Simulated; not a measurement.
Input:
A basis named .json is the Basis Set Exchange file of that set.

Input:
```yaml
crystal:
  periodic: [false, false, false]
  atoms:
    - {symbol: C, position_ang: [-0.11694774, 1.03088931, -0.00007554]}
    - {symbol: C, position_ang: [1.22198947, 1.09440150, 0.02281699]}
    - {symbol: Cl, position_ang: [-0.60067191, -0.88892025, -0.01186726]}
    - {symbol: H, position_ang: [1.92742678, 0.26300953, 0.03327278]}
    - {symbol: H, position_ang: [1.65374524, 2.09688986, 0.03202189]}
basis:
  gaussian:
    orbitals: aug-cc-pV_Q+d_Z.json
    fitting: {mean_field: def2-universal-jkfit, correlation: aug-cc-pVQZ-RIFIT.json}
total_charge: -1
magnetization: {spin_polarized: false}
correlation: {method: mp2, electrons: outside_noble_gas}
```

Question: Predict the final energy.

Answer: -536.94985 Eh (RI-MP2/aug-cc-pV(Q+d)Z). The basis has 341 functions.

It need not be the lowest isomer of its formula. Whether it binds its extra electron was not tested at this geometry.
